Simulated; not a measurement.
Basis-set extrapolation for C2H4OS (`C1OCS1`) (PBE0-D4/def2-TZVP geometry, frozen core). Multiplicity 1, RHF reference.

```tsv
	def2-TZVPP	def2-QZVPP
HF	-550.478110	-550.496511
MP2 correlation	-0.739532	-0.795301
CCSD(T) correlation	-0.806164	not run
```

Energies in hartree. Use E(X) = E(∞) + A·exp(−7.88·√X) for Hartree–Fock and E(X) = E(∞) + B·X^(−2.97) for correlation, with X = 3 and 4, and add CCSD(T) minus MP2 of the smaller set to the MP2 limit.

What is the CCSD(T) energy at the basis-set limit?

HF limit: -550.496511 + (-0.018401) × 0.13774 = -550.49905. MP2 limit: -0.795301 + (-0.055769) × 0.74074 = -0.83661. Higher-order term: -0.806164 − (-0.739532) = -0.06663. Total: -551.40229 hartree, 309.9 kJ/mol below CCSD(T)/def2-TZVPP.

Wall time of a run on this molecule: PBE0-D4/def2-TZVP vibrational analysis, 35 s. It ran on 2 threads of Intel Xeon Platinum 8581C. Shared host; development build.
